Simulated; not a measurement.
# What each rung costs, and what it gives

Saddle point of C3H6O2, closed shell (C₃H₆O₂ (CCOC=O) → CH₂O₂ ([O][CH][OH]) + C₂H₄ (C=C); bonds formed: O1–H9; bonds broken: O4–C5, C8–H9), PBE0-D4/def2-TZVP structure:

| atom | x (Å) | y (Å) | z (Å) |
| --- | --- | --- | --- |
| O1 | -0.5914 | -1.6414 | -0.3091 |
| C2 | -0.2519 | -1.0579 | -1.3741 |
| H3 | -0.0731 | -1.6913 | -2.2630 |
| O4 | -0.0885 | 0.1736 | -1.5023 |
| C5 | 0.2306 | 1.1304 | 0.1822 |
| H6 | 1.1945 | 1.4066 | -0.2258 |
| H7 | -0.5763 | 1.8066 | -0.0682 |
| C8 | 0.1284 | 0.2815 | 1.2832 |
| H9 | -0.3008 | -0.7769 | 0.5781 |
| H10 | 1.0471 | -0.0576 | 1.7509 |
| H11 | -0.7186 | 0.4263 | 1.9483 |

Barriers are electronic and count from the start structure reached by relaxing down the imaginary mode.

Program: an electronic-structure code. Basis: as named in each row. Cores are frozen in the correlated methods. B3LYP uses VWN-RPA correlation. Extrapolation: Hartree–Fock as exp(−7.88 √X), correlation as X^−2.97.

Times are rough, for one single point on 4 threads of a shared host (Oxide Virtual Turin-like).

The estimate by CCSD(T) at an estimated basis limit (MP2 extrapolated from triple and quadruple zeta, plus CCSD(T) − MP2 in triple zeta) is 2.349 eV.

```tsv
method	basis	time (s)	barrier (eV)	method less estimate
HF	STO-3G	under 1	4.538	2.189
PBE-D4	STO-3G	under 1	2.101	-0.248
SPW92	def2-SVP	under 1	1.836	-0.513
B3LYP-D4	6-31G	under 1	2.053	-0.295
PBE-D4	def2-SVP	under 1	1.897	-0.451
PBE0-D4	def2-SVP	under 1	2.236	-0.113
SPW92	def2-TZVPP	1	1.812	-0.536
PBE-D4	def2-TZVPP	2	1.875	-0.474
BLYP-D4	def2-TZVPP	2	1.858	-0.490
B3LYP-D4	def2-TZVPP	2	2.125	-0.223
PBE0-D4	def2-TZVPP	2	2.196	-0.152
BHLYP-D4	def2-TZVPP	2	2.473	0.124
r2SCAN-D4	def2-TZVPP	3	2.028	-0.321
CAM-B3LYP-D4	def2-TZVPP	3	2.284	-0.065
wB97M-V	def2-SVP	3	2.341	-0.008
r2SCAN0-D4	def2-TZVPP	3	2.274	-0.075
RPA on PBE	def2-TZVPP	4	2.289	-0.059
B97M-V	def2-TZVPP	4	2.201	-0.148
PBE-QIDH	def2-TZVPP	5	2.387	0.038
B2PLYP	def2-TZVPP	5	2.217	-0.132
CCSD(T)	def2-SVP	6	2.526	0.178
wB97X-V	def2-TZVPP	6	2.383	0.034
wB97M-V	def2-TZVPP	6	2.302	-0.047
MP2	def2-QZVPP	19	2.345	-0.004
CCSD(T)	def2-TZVPP	120	2.366	0.017
```

All methods are single points on the PBE0-D4 structures.

No T1 diagnostic of these runs exceeds 0.022.

Labels in which every atom is bracketed show which atoms are joined, not bond orders.
